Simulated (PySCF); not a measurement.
Gas-phase reaction: Al(CH₃)₂Cl + t-C₂H₂Cl₂ = AlH₂Cl + Cl₂ + 2 C₂H₃ (vinyl)

Computed with PySCF and rigid-rotor harmonic-oscillator thermochemistry at 1 bar. † marks an energy on the PBE0/def2-TZVP geometry and frequencies; other levels use their own. 6-31G* has spherical d functions here. Open shells (unrestricted): C₂H₃ (vinyl) (multiplicity 2); the rest are closed-shell singlets. B3LYP is the form with VWN-RPA correlation. Al(CH₃)₂Cl, AlH₂Cl: computed as isolated molecules; such fragments, hydroxides, amides, oligomers or adducts are transient or little studied in the gas.

ωB97M-V/def2-TZVP† gives ΔH°(298 K) = 736 kJ.

**Question.** What do B3LYP/6-31G*, B3LYP/def2-TZVP†, PBE0/def2-QZVP† give?

**Answer.** B3LYP/6-31G*: 715 kJ; B3LYP/def2-TZVP†: 678 kJ; PBE0/def2-QZVP†: 728 kJ. For scale, ΔH°(298 K) is 736 kJ at this level, 740 kJ at ωB97X-V/def2-TZVP†, and runs from 651 to 831 kJ over the 13 levels computed.
